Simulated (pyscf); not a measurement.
H₂B–CH₃ (SMILES BC) + NH₃ (SMILES N) → H₃C–BH–NH₂ (SMILES CBN) + H₂ (SMILES [H][H]), a four-centre exchange (singlet surface; B–H, H–N broken, B–N, H–H formed). Structures and frequencies: ωB97X-D3(BJ)/def2-SVP in PySCF. Energies in kcal/mol from the separated reactants.

Small-basis levels: PySCF, no dispersion term, spherical d functions. AM1 to PM7: differences of heats of formation from MOPAC, which are fitted to 298 K values and so differ in kind from electronic energies by zero-point and thermal terms. Cost: rough CPU time at the saddle relative to B3LYP/6-31G*, from one job on a shared machine.

```csv
level,barrier,reaction energy,cost
HF/6-31G*,34.4,-25.0,0.07
MP2/6-31G*,15.1,-34.1,0.09
B3LYP/STO-3G,6.9,-47.2,0.5
B3LYP/6-311+G**,14.6,-28.7,2
AM1,9.0,-42.9,–
PM3,-4.5,-58.6,–
PM6,-11.7,-63.2,–
ωB97M-D3(BJ)/def2-TZVP,10.2,-30.3,–
```

Against the last row the barrier runs from -21.9 (PM6) to +24.2 kcal/mol (HF/6-31G*). At PM3, PM6 this geometry lies under one side, so the entry may be no barrier of that level: it is a single point on another level's saddle. ωB97M-D3(BJ)/def2-TZVP has limits of its own. On the reactant side the descent ends in an adduct with a B–N contact, 26.7 kcal/mol under the separated species and 37.5 kcal/mol under the saddle at ωB97X-D3(BJ)/def2-TZVP. What is counted as formed (B–N) is already present as a longer contact in the reactant adduct; forming that adduct is a step of its own. At the saddle there is also a short B–H contact that neither side keeps. This saddle need not be the lowest between these sides.
